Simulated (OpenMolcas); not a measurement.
# CCl2 (dichloromethylene): a chain of runs

We compute the energy (UHF/STO-3G), then the energy (CASSCF(2,2)/STO-3G), then a single-point energy (CASPT2(2,2)/STO-3G), then the energy (SC-NEVPT2(2,2)/STO-3G), then the energy (MRCI(2,2)/STO-3G) of CCl2 (dichloromethylene). 

The results are computed with OpenMolcas 26.06.

5 further runs of the same task are left out: 5 that didn't finish.

## 1. Starting point

The species is CCl2 (3 atoms), meant as a singlet with charge 0. SMILES: `Cl[C]Cl`. The Cl1–C2 distance was set to 4.270 Å, away from the relaxed value. At this shape a bond of the SMILES string is far longer than usual.

Bond lengths: C2–Cl3 1.708 Å.

## 2. A single-point energy at UHF/STO-3G (run 1)

File step1.inp:

```
&gateway
  baslib=$CurrDir
  coord
  3
  angstrom
  Cl       3.439192       0.054407       1.895474
  C       -0.231600      -0.585100      -0.189800
  Cl      -1.005100       0.914500      -0.454500
  basis=STO-3G
  group=NoSym

&seward

&scf
  uhf
  scramble=0.25
  prorbitals=1 1
```

The basis set STO-3G is read from a file made from the Basis Set Exchange's data (not shown).

The run is started by

```
$ export MOLCAS_MEM=1860
$ pymolcas step1.inp > step1.log
```

What it wrote:

```text
--- Start Module: gateway ---
[...]
--- Stop Module: gateway /rc=_RC_ALL_IS_WELL_ ---
--- Start Module: seward ---
[...]
      Basis functions           23
--- Stop Module: seward /rc=_RC_ALL_IS_WELL_ ---
--- Start Module: scf ---
[...]
       Convergence after  56 Iterations
[...]
::    Total SCF energy                               -946.3638140403
[...]
      Total spin, S                                     0.6200335388
[...]
      Total electronic charge=   40.000000
      Total            charge=   -0.000000
[...]
      Dipole Moment (debye):
      Origin of the operator (angstrom)=    1.0049    0.3278    0.5872
                   X=  2.6734E-01               Y= -5.0331E-01               Z=  9.3688E-02           Total=  5.7756E-01
      Quadrupole Moment (debye*angstrom):
[...]
--- Stop Module: scf /rc=_RC_ALL_IS_WELL_ ---
[...]
```

It took 2.3 s on 1 thread of Arm Neoverse V2, shared host; peak memory 0.37 GiB.

## 3. The energy at CASSCF(2,2)/STO-3G (run 2)

File step2.input:

```
* CCl2 CASSCF
&gateway
baslib=$CurrDir
coord
3
angstrom
Cl       3.439192       0.054407       1.895474
C       -0.231600      -0.585100      -0.189800
Cl      -1.005100       0.914500      -0.454500
basis=STO-3G
group=NoSym
&seward
&rasscf
fileorb=$CurrDir/step1.UnaOrb
spin=1
nactel=2 0 0
inactive=19
ras2=2
orblisting=Nothing
orbappear=Compact
```

The basis set STO-3G is read from a file made from the Basis Set Exchange's data (not shown).

The run is started by

```
$ export MOLCAS_MEM=1860
$ pymolcas step2.input > step2.log
```

What it wrote:

```text
--- Start Module: gateway ---
[...]
--- Stop Module: gateway /rc=_RC_ALL_IS_WELL_ ---
--- Start Module: seward ---
[...]
      Basis functions           23
--- Stop Module: seward /rc=_RC_ALL_IS_WELL_ ---
--- Start Module: rasscf ---
[...]
      Number of active orbitals                  2
[...]
      Spin quantum number                      0.0
[...]
      Active orbitals                            2
[...]
      Number of CSFs                             3
[...]
      Number of root(s) required                 1
[...]
      Convergence after  6 iterations
[...]
      printout of CI-coefficients larger than  0.05 for root  1
      energy=    -946.362731
      conf/sym  11     Coeff  Weight
             1  20  -0.70726 0.50022
             3  02   0.70695 0.49978
      Natural orbitals and occupation numbers for root  1
      sym 1:   1.000436   0.999564
      ************************************************************************************************************************
      *                                                    Final results                                                     *
[...]
::    RASSCF root number  1 Total energy:   -946.36273132
[...]
      Total electronic charge=   40.000000
      Total            charge=   -0.000000
[...]
      Dipole Moment (debye):
      Origin of the operator (angstrom)=    1.0049    0.3278    0.5872
                   X=  2.7189E-01               Y= -5.1661E-01               Z=  9.4704E-02           Total=  5.9142E-01
      Quadrupole Moment (debye*angstrom):
[...]
--- Stop Module: rasscf /rc=_RC_ALL_IS_WELL_ ---
[...]
```

Run time: 1.4 s. Hardware: 1 thread of Arm Neoverse V2, shared host; peak memory 0.37 GiB.

## 4. A single-point energy at CASPT2(2,2)/STO-3G (run 3)

File step3.inp:

```
&gateway
 baslib = $CurrDir
 coord
 3
 angstrom
 Cl       3.439192       0.054407       1.895474
 C       -0.231600      -0.585100      -0.189800
 Cl      -1.005100       0.914500      -0.454500
 basis = STO-3G
 group = NoSym

&seward

&rasscf
 fileorb = $CurrDir/step2.RasOrb
 spin = 1
 nactel = 2 0 0
 inactive = 19
 ras2 = 2
 orblisting = Nothing
 orbappear = Compact

&caspt2
 imaginary = 0.1
 frozen = 11
```

The basis set STO-3G is read from a file made from the Basis Set Exchange's data (not shown).

The run is started by

```
$ export MOLCAS_MEM=1860
$ pymolcas step3.inp > step3.log
```

What it wrote:

```text
--- Start Module: gateway ---
[...]
--- Stop Module: gateway /rc=_RC_ALL_IS_WELL_ ---
[...]
      Basis functions           23
[...]
--- Start Module: rasscf ---
[...]
      Number of active orbitals                  2
[...]
      Spin quantum number                      0.0
[...]
      Active orbitals                            2
[...]
      Number of CSFs                             3
[...]
      Number of root(s) required                 1
[...]
      Convergence after  4 iterations
[...]
      printout of CI-coefficients larger than  0.05 for root  1
      energy=    -946.362731
      conf/sym  11     Coeff  Weight
             1  20  -0.70726 0.50022
             3  02   0.70695 0.49978
      Natural orbitals and occupation numbers for root  1
      sym 1:   1.000436   0.999564
      ************************************************************************************************************************
      *                                                    Final results                                                     *
[...]
::    RASSCF root number  1 Total energy:   -946.36273132
[...]
      Total electronic charge=   40.000000
      Total            charge=   -0.000000
[...]
      Dipole Moment (debye):
      Origin of the operator (angstrom)=    1.0049    0.3278    0.5872
                   X=  2.7187E-01               Y= -5.1658E-01               Z=  9.4696E-02           Total=  5.9138E-01
      Quadrupole Moment (debye*angstrom):
[...]
--- Stop Module: rasscf /rc=_RC_ALL_IS_WELL_ ---
--- Start Module: caspt2 ---
[...]
 ###    WARNING: User changed nr of frozen orbitals.                         ###
 ###############################################################################
[...]
      E2 (Variational):          -0.0374564221
      Total energy:            -946.4001877468
[...]
      Reference weight:           0.97759
[...]
::    CASPT2 Root  1     Total energy:   -946.40018775
[...]
--- Stop Module: caspt2 /rc=_RC_ALL_IS_WELL_ ---
[...]
```

It took 1.4 s on 1 thread of Arm Neoverse V2, shared host; peak memory 0.37 GiB.

## 5. The energy at SC-NEVPT2(2,2)/STO-3G (run 4)

File step4.input:

```
>>> EXPORT MOLCAS_PRINT=2

&GATEWAY
 BasLib = $CurrDir
 Coord
 3
 angstrom
 Cl       3.439192       0.054407       1.895474
 C       -0.231600      -0.585100      -0.189800
 Cl      -1.005100       0.914500      -0.454500
 Basis = STO-3G
 Group = NoSym

&SEWARD

&RASSCF
 FileOrb = $CurrDir/step2.RasOrb
 Spin = 1
 Nactel = 2 0 0
 Inactive = 19
 Ras2 = 2
 OrbListing = Nothing
 OrbAppear = Compact

&CASPT2
 SC-NEVPT2
 Frozen = 11
```

The basis set STO-3G is read from a file made from the Basis Set Exchange's data (not shown).

The run is started by

```
$ export MOLCAS_MEM=1860
$ pymolcas step4.input > step4.log
```

What it wrote:

```text
--- Start Module: gateway ---
[...]
--- Stop Module: gateway /rc=_RC_ALL_IS_WELL_ ---
[...]
      Basis functions           23
[...]
--- Start Module: rasscf ---
[...]
      Number of active orbitals                  2
[...]
      Spin quantum number                      0.0
[...]
      Active orbitals                            2
[...]
      Number of CSFs                             3
[...]
      Number of root(s) required                 1
[...]
      Convergence after  4 iterations
[...]
      printout of CI-coefficients larger than  0.05 for root  1
      energy=    -946.362731
      conf/sym  11     Coeff  Weight
             1  20  -0.70726 0.50022
             3  02   0.70695 0.49978
      Natural orbitals and occupation numbers for root  1
      sym 1:   1.000436   0.999564
      ************************************************************************************************************************
      *                                                    Final results                                                     *
[...]
::    RASSCF root number  1 Total energy:   -946.36273132
[...]
      Total electronic charge=   40.000000
      Total            charge=   -0.000000
[...]
      Dipole Moment (debye):
      Origin of the operator (angstrom)=    1.0049    0.3278    0.5872
                   X=  2.7187E-01               Y= -5.1658E-01               Z=  9.4696E-02           Total=  5.9138E-01
      Quadrupole Moment (debye*angstrom):
[...]
--- Stop Module: rasscf /rc=_RC_ALL_IS_WELL_ ---
--- Start Module: caspt2 ---
[...]
 ###    WARNING: User changed nr of frozen orbitals.                         ###
 ###############################################################################
[...]
      E2 (Variational):          -0.0370694391
[...]
      E2 (Variational):          -0.0370694419
      Total energy:            -946.3998007666
[...]
      Reference weight:           0.97784
[...]
::    SC-NEVPT2 Root  1     Total energy:   -946.39980077
[...]
--- Stop Module: caspt2 /rc=_RC_ALL_IS_WELL_ ---
[...]
```

Wall time 1.4 s (1 thread of Arm Neoverse V2, shared host); peak memory 0.37 GiB.

## 6. A single-point energy at MRCI(2,2)/STO-3G (run 5)

File step5.inp:

```
* CCl2 MRCI

&GATEWAY
  BasLib=$CurrDir
  Coord
  3
  angstrom
  Cl       3.439192       0.054407       1.895474
  C       -0.231600      -0.585100      -0.189800
  Cl      -1.005100       0.914500      -0.454500
  Basis=STO-3G
  Group=NoSym

&SEWARD

&RASSCF
  FileOrb=$CurrDir/step2.RasOrb
  Spin=1
  Nactel=2 0 0
  Inactive=19
  Ras2=2
  OrbListing=Nothing
  OrbAppear=Compact

&MOTRA
  LumOrb
  Frozen=11

&GUGA
  Electrons=18
  Spin=1
  Inactive=8
  Active=2
  CIAll=1

&MRCI
  SDCI
```

The basis set STO-3G is read from a file made from the Basis Set Exchange's data (not shown).

The run is started by

```
$ export MOLCAS_MEM=1860
$ pymolcas step5.inp > step5.log
```

What it wrote:

```text
--- Start Module: gateway ---
[...]
--- Stop Module: gateway /rc=_RC_ALL_IS_WELL_ ---
[...]
      Basis functions           23
[...]
      Number of active orbitals                  2
[...]
      Spin quantum number                      0.0
[...]
      Active orbitals                            2
[...]
      Number of CSFs                             3
[...]
      Number of root(s) required                 1
[...]
      Convergence after  4 iterations
[...]
      printout of CI-coefficients larger than  0.05 for root  1
      energy=    -946.362731
      conf/sym  11     Coeff  Weight
             1  20  -0.70726 0.50022
             3  02   0.70695 0.49978
      Natural orbitals and occupation numbers for root  1
      sym 1:   1.000436   0.999564
      ************************************************************************************************************************
      *                                                    Final results                                                     *
[...]
::    RASSCF root number  1 Total energy:   -946.36273132
[...]
      Dipole Moment (debye):
      Origin of the operator (angstrom)=    1.0049    0.3278    0.5872
                   X=  2.7187E-01               Y= -5.1658E-01               Z=  9.4696E-02           Total=  5.9138E-01
      Quadrupole Moment (debye*angstrom):
[...]
      *** WARNING: Default frozen orbitals is overwritten by user input.
      *** Default values:  11
[...]
--- Start Module: guga ---
[...]
--- Stop Module: guga /rc=_RC_ALL_IS_WELL_ ---
--- Start Module: mrci ---
[...]
       (But an ACPF correction will be computed)
       USE THE DEFAULT ACPF G-VALUE GFAC=  0.11111111111111110
[...]
                      CI ENERGY:  -946.41569435
[...]
                ACPF CORRECTION:    -0.00268013
[...]
      Total electronic charge=   40.000000
      Total            charge=   -0.000000
[...]
     ACPF CORRECTION:     -0.00268013
[...]
  CI State   1     Total energy:   -946.41569435     QDav:     -0.00303434     QACPF:     -0.00268013
[...]
--- Stop Module: mrci /rc=_RC_ALL_IS_WELL_ ---
[...]
```

It took 1.5 s on 1 thread of Arm Neoverse V2, shared host; peak memory 0.37 GiB.

## 7. What came out

| quantity | value |
| --- | --- |
| run 1, UHF/STO-3G: total energy | -946.36381 Eh |
| run 1, UHF/STO-3G: dipole moment | 0.58 D |
| run 1, UHF/STO-3G: HOMO energy | -8.98 eV |
| run 1, UHF/STO-3G: LUMO energy | 1.59 eV |
| run 1, UHF/STO-3G: HOMO–LUMO gap | 10.58 eV |
| run 1, UHF/STO-3G: ⟨S²⟩ | 1.004 |
| run 2, CASSCF(2,2)/STO-3G: total energy | -946.36273 Eh |
| run 2, CASSCF(2,2)/STO-3G: dipole moment (CASSCF density) | 0.59 D |
| run 3, CASPT2(2,2)/STO-3G: total energy | -946.40019 Eh |
| run 3, CASPT2(2,2)/STO-3G: dipole moment (CASSCF density) | 0.59 D |
| run 4, SC-NEVPT2(2,2)/STO-3G: total energy | -946.39980 Eh |
| run 4, SC-NEVPT2(2,2)/STO-3G: dipole moment (CASSCF density) | 0.59 D |
| run 5, MRCI(2,2)/STO-3G: total energy | -946.41569 Eh |
| run 5, MRCI(2,2)/STO-3G: dipole moment (CASSCF density) | 0.59 D |

**Reading.** ⟨S²⟩ (run 1, UHF/STO-3G) is 1.00 where a pure singlet has 0.00: the reference is spin-contaminated. Mulliken charges (run 1, UHF/STO-3G) run from -0.15 on Cl3 to +0.15 on C2. Mulliken charges (run 3, CASPT2(2,2)/STO-3G) of the CASSCF density run from -0.15 on Cl3 to +0.15 on C2.
